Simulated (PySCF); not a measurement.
Work out the structure from these simulated measurements.

Formula: C3H4F2S.

* Polarisability: 59.9 au [PBE0/def2-SVPD]
* Rotational structure: rotational constants A, B, C: 4.482, 1.888, 1.753 GHz [GFN2-xTB]
* UV, first state: lowest singlet excitation: 2.43 eV (510 nm, f = 0.000) [TDDFT PBE0/def2-SVPD]
* UV, strongest line: among the 6 lowest singlet transitions: S3 at 5.95 eV (208 nm, f = 0.260) [TDDFT PBE0/def2-SVPD]
* Triplet: lowest triplet excitation (Tamm–Dancoff): 1.89 eV [TDA PBE0/def2-SVPD]
* 13C NMR: chemical shifts (computed TMS as zero) by class: 266.4 (1 C), 121.1 (1 C), 36.6 (1 C) ppm [GIAO PBE0/pcSseg-1]
* 1H NMR: chemical shifts (computed TMS as zero) by class: 6.21 (1 H), 3.37 (3 H) ppm [GIAO PBE0/pcSseg-1]
* NMR, other nuclei: isotropic shieldings of nuclei other than C and H, by class: 303 (2 F), -614 (1 S) ppm [GIAO PBE0/pcSseg-1]
* Dipole: 1.01 D [PBE0/def2-SVPD]

Gas-phase values; electronic properties from PySCF, density fitting. Levels stand in brackets. Isolated species at its GFN2-xTB geometry (one conformer only). Each NMR value is the plain mean over a class of atoms that symmetry, rotation or inversion makes alike.

Question: Propose a structure and show how it fits.

Answer: Numbering: `[CH3:1][C:2](=[S:3])[CH:4]([F:5])[F:6]`. Its formula, C3H4F2S, gives 1 degree of unsaturation: 0 rings and 1 π bond in the structure found. 3 carbons fall into 3 classes; from least to most shielded: thiocarbonyl carbon [C2] (266.4 ppm), CHF2 carbon [C4] (121.1 ppm), methyl carbon [C1] (36.6 ppm). Hydrogen classes from least to most shielded: 1 H on a CHF2 carbon, C4 (6.21 ppm), 3 H on a methyl carbon, C1 (3.37 ppm). The other shieldings belong to: 303 ppm, fluorine of a CF2 group [F5/F6]; -614 ppm, thiocarbonyl sulfur [S3]. S1 is mainly HOMO→LUMO (weight 1.00); the largest Löwdin shares of the orbital it empties are 0.75 on the thiocarbonyl sulfur, 0.12 on the thiocarbonyl carbon and 0.04 on the methyl carbon, of the orbital it fills 0.44 on the thiocarbonyl sulfur, 0.38 on the thiocarbonyl carbon and 0.05 on the methyl carbon. The optimised geometry has point group Cs and is an asymmetric top. Structure: `CC(=S)C(F)F`. Computed isomers that give other values at the same levels: `FC[C@@H]1S[C@H]1F` (13C chemical shifts (computed TMS as zero) by class: 90.6 (1 C), 89.2 (1 C), 37.2 (1 C) ppm); `CS/C(F)=C/F` (13C chemical shifts (computed TMS as zero) by class: 156.0 (1 C), 139.3 (1 C), 16.0 (1 C) ppm). The assignments are read from this structure; whether some other isomer fits the data as well wasn't checked.

The values belong to the conformer `[CH3:1][C:2](=[S:3])[CH:4]([F:5])[F:6]`: C1–C2–C4–F5 -58°.

Wall-clock times with 10 atoms in the input: PBE0/pcSseg-1 NMR shielding (3 runs), 8.5 to 18 s each; TDDFT PBE0/def2-SVPD, 17 s. They ran on one thread of Intel Xeon 6975P-C or Intel Xeon Platinum 8488C (where recorded). The times give a sense of scale, and aren't a controlled comparison. Some hosts were shared, so the times are rough.
